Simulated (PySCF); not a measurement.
Species: [Cu(en)2]2+, C₄H₁₆CuN₄ (charge +2 and doublet state).
Numbering: `[CH2:1]1[CH2:2][NH2:3]->[Cu+2:4]2(<-[NH2:5]1)<-[NH2:6][CH2:7][CH2:8][NH2:9]->2` (hydrogens: H10, H11 on C1; H12, H13 on C2; H14, H15 on N3; H16, H17 on N5; H18, H19 on N6; H20, H21 on C7; H22, H23 on C8; H24, H25 on N9)

Computed with PBE0-D3(BJ)/def2-SVP geometry optimisation, gas phase in PySCF 2.14.0.

(1) Give the optimised bond lengths and angles.

Answers

(1) 
```json
{"bond": "C1–C2, C7–C8", "length (bohr)": "2.856", "order": "single"}
{"bond": "N3–Cu4 and 3 like bonds", "length (bohr)": "3.875", "order": "single"}
{"bond": "C1–N5 and 3 like bonds", "length (bohr)": "2.801", "order": "single"}
{"bond": "C1–H10 and 3 like bonds", "length (bohr)": "2.081", "order": "single"}
{"bond": "C2–H12 and 3 like bonds", "length (bohr)": "2.081", "order": "single"}
{"bond": "N3–H14 and 7 like bonds", "length (bohr)": "1.937", "order": "single"}
```

Bonds in one row agree within 0.02 bohr and their mean is given. Orders are formal, as drawn. A selection of angles:
```json
{"angle": "C2–C1–N5", "degrees": "108.2"}
{"angle": "C2–C1–H10", "degrees": "111.1"}
{"angle": "N5–C1–H10", "degrees": "111.5"}
{"angle": "N5–C1–H11", "degrees": "108.1"}
{"angle": "H10–C1–H11", "degrees": "107.1"}
{"angle": "C1–C2–H12", "degrees": "110.8"}
{"angle": "N3–C2–H12", "degrees": "108.1"}
{"angle": "N3–C2–H13", "degrees": "111.5"}
{"angle": "H12–C2–H13", "degrees": "107.1"}
{"angle": "C2–N3–Cu4", "degrees": "108.7"}
{"angle": "C2–N3–H14", "degrees": "110.3"}
{"angle": "Cu4–N3–H14", "degrees": "114.6"}
{"angle": "Cu4–N3–H15", "degrees": "108.7"}
{"angle": "H14–N3–H15", "degrees": "104.9"}
{"angle": "N3–Cu4–N5", "degrees": "83.7"}
{"angle": "N3–Cu4–N6", "degrees": "96.4"}
{"angle": "N3–Cu4–N9", "degrees": "177.1"}
{"angle": "Cu4–N5–H17", "degrees": "114.5"}
{"angle": "H15–N3–C2", "degrees": "109.6"}
{"angle": "H16–N5–Cu4", "degrees": "108.7"}
{"angle": "H16–N5–C1", "degrees": "109.6"}
{"angle": "H17–N5–C1", "degrees": "110.2"}
```

Torsions: N5–C1–C2–N3 52° (synclinal); C1–C2–N3–Cu4 -40° (synclinal); C2–N3–Cu4–N5 14° (synperiplanar); N3–Cu4–N5–C1 14° (synperiplanar); N3–Cu4–N6–C7 -163° (antiperiplanar); Cu4–N6–C7–C8 -39° (synclinal); N6–C7–C8–N9 53° (synclinal); C7–C8–N9–Cu4 -40° (synclinal); C2–C1–N5–Cu4 -39° (synclinal). The mirror-image conformer, all signs reversed, is as good.

N3 (nitrogen bonded to C, Cu and 2 H) is distorted tetrahedral (angles from 104.9° to 114.6°). Cu4 (copper bonded to 4 N) is square planar (angles from 83.7° to 177.1°). All 4 Cu–N bonds measure 2.050 to 2.051 Å. All 4 C–N bonds measure 1.482 Å.

Point group: D2 (tolerance 0.08 Å). No frequency check. ⟨S²⟩ = 0.753 (exact for a doublet: 0.75). No counter-ion or solvent screens the charge of this multiply charged ion.

Neither the SCF state along the optimisation nor the shape of the open-shell metal species was proved the lowest: other solutions of the same spin, or a structure of lower symmetry, can lie below.

Timing: the PBE0-D3(BJ)/def2-SVP geometry optimisation behind this (25 atoms in its input) needed 3.9 min (wall time) on one thread (processor not recorded).
